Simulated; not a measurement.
Fluorite CdF₂, relaxed (plane waves) with several semilocal functionals. Each gives its own volume and its own bulk modulus:

| level | V0 (Å³/atom) | bulk modulus B0 (GPa) | ln V0 | ln B0 |
|---|---|---|---|---|
| LDA | 12.389 | 127.0 | 2.5168 | 4.8442 |
| r²SCAN | 13.036 | 113.2 | 2.5677 | 4.7292 |
| PBE | 13.724 | 93.47 | 2.6191 | 4.5376 |

**Question.** Fit a straight line to ln B0 against ln V0. What does it predict for PBEsol, whose volume is 13.004 Å³/atom?

**Answer.** With x = ln V0 and y = ln B0: means 2.56787 and 4.70367; Σ(Δx Δy) = -0.01569, Σ(Δx²) = 0.005233, so the slope is -3.00. At x = 2.5653 the line gives y = 4.70367 + (-3.00) × (2.5653 − 2.56787) = 4.7114, or 111.2 GPa. The run with PBEsol gives 108.4 GPa, -2.5 % from the line. The rows used scatter about it by up to 2.5 %, while the largest value lies 36 % above the smallest. For comparison, PBE's own equation of state has B′ = 4.8, the slope −d ln B/d ln V at a fixed functional; the two needn't agree, since functionals also differ at one volume.

The program's density-functional and Hartree–Fock values are scalar-relativistic unless marked +SOC, with PAW data made under PBE.

The program is a quantum-chemistry and plane-wave code.
